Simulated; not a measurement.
We consider chalcopyrite CdSnP2, described by PBEsol-D3(BJ) (plane waves, PAW).

Input:

Input:
```yaml
crystal:
  lattice:
    - [-2.8756351417, 2.8756351417, 5.6465342817]
    - [2.8756351417, -2.8756351417, 5.6465342817]
    - [2.8756351417, 2.8756351417, -5.6465342817]
  atoms:
    - { symbol: Cd, position: [0.0, 0.0, 0.0] }
    - { symbol: Cd, position: [0.75, 0.25, 0.5] }
    - { symbol: Sn, position: [0.5, 0.5, 0.0] }
    - { symbol: Sn, position: [0.25, 0.75, 0.5] }
    - { symbol: P, position: [0.875, 0.8718331302, 0.4968331302] }
    - { symbol: P, position: [0.1281668698, 0.625, 0.0031668698] }
    - { symbol: P, position: [0.375, 0.3781668698, 0.5031668698] }
    - { symbol: P, position: [0.6218331302, 0.125, 0.9968331302] }
basis:
  ecutwfc: 520
  ecutrho_ratio: 4
  xc_grid: 2
kpoints:
  mp_grid: { grid: [8, 8, 8] }
hamiltonian:
  xc: pbesol
  dispersion: d3bj
  pseudopotentials: { kind: paw }
scf:
  occupations: { method: fermi_dirac, width: 0.01 }
output:
  forces: true
  stress: true
  eigenvalues: true
relax:
  f_tol: 0.004
  escape_saddle: false
  max_steps: 80
  cell: { stress_tol: 0.02, fix: [volume] }
```

From the output:

```
Relaxation: its limit of steps is 80 (relax.max_steps)
Crystal: 8 atoms, lattice volume = 186.771 Å³
Basis set: ecut = 520 eV, 4981 PW (Γ), exchange–correlation on 108×108×108 points (8 copies of the dense FFT grid, shifted against one another)
Bands: 53, of which v1, the nominal top of the filled ones, is band 44 counted from 1 (43 counted from 0)
Symmetry: 8 space group operations
Space group: I-42d (ITA 122), of the structure as read, at distance tolerance 5.7e-5 Å
k-points: 59 of 512 (time reversal used)
Functional: x = pbesol(κ = 0.804, μ = 0.12345679012345678), c = pbesol(β = 0.046)
SCF iter   1: F=—  HF=-31230.968544 eV  |F-HF|=—  |Δ(HF+E_count)|=         —  Δρ=4.91e-3  dr2=5.85e-2
SCF iter   2: F=—  HF=-31230.955182 eV  |F-HF|=—  |Δ(HF+E_count)|=   1.34e-2  Δρ=1.65e-3  dr2=6.52e-3
  ...
SCF 1 converged in 7 iterations: F = -31230.953444 eV  dr2 = 1.31e-8
Crystal: 8 atoms, lattice volume = 186.771 Å³
Initial density: handed on by an earlier stage of this run
SCF 2 converged in 4 iterations: F = -31230.954363 eV  dr2 = 1.43e-7
Crystal: 8 atoms, lattice volume = 186.771 Å³
SCF 3 converged in 4 iterations: F = -31230.954386 eV  dr2 = 2.67e-9
Crystal: 8 atoms, lattice volume = 186.771 Å³
SCF iter   4: F=—  HF=-31230.954385 eV  |F-HF|=—  |Δ(HF+E_count)|=  1.78e-10  Δρ=1.08e-7  dr2=2.24e-11
SCF iter   5: F=-31230.954385 eV  HF=-31230.954385 eV  |F-HF|=7.28e-12  |Δ(HF+E_count)|=  7.28e-12  Δρ=6.57e-8  dr2=8.35e-12
SCF 4 converged in 5 iterations: F = -31230.954385 eV  dr2 = 8.35e-12
SCF converged after 5 iterations
Free energy (F): -31230.954385 eV
Internal energy: -31230.954385 eV  (E = F + TS)
E sigma→0 (E₀):  -31230.954385 eV
Fermi energy:    9.059007 eV
--- Forces (eV/Å), atoms counted from 1 ---
  atom   1  Cd     0.00000000    -0.00000000    -0.00000000
  atom   2  Cd     0.00000000    -0.00000000     0.00000000
  atom   3  Sn     0.00000000    -0.00000000    -0.00000000
  atom   4  Sn     0.00000000    -0.00000000    -0.00000000
  atom   5  P      0.00025196     0.00000000     0.00000000
  atom   6  P     -0.00000000    -0.00025196    -0.00000000
  atom   7  P     -0.00025196     0.00000000     0.00000000
  atom   8  P     -0.00000000     0.00025196     0.00000000
--- Stress (GPa, compression-positive) ---
        3.150355       0.000000      -0.000000
        0.000000       3.150355       0.000000
       -0.000000       0.000000       3.156598
  P = ⅓ Tr σ = 3.1524 GPa (31.524 kbar)
```

The cell is one volume of an energy–volume scan, off the minimum.

The PAW data were made under PBE.

Note: the relaxation could not lower the start's symmetry, so the cell can be a saddle point above a distorted one.

Computing time: around 6 core-minutes (rough).

The program is a code for electronic structure.
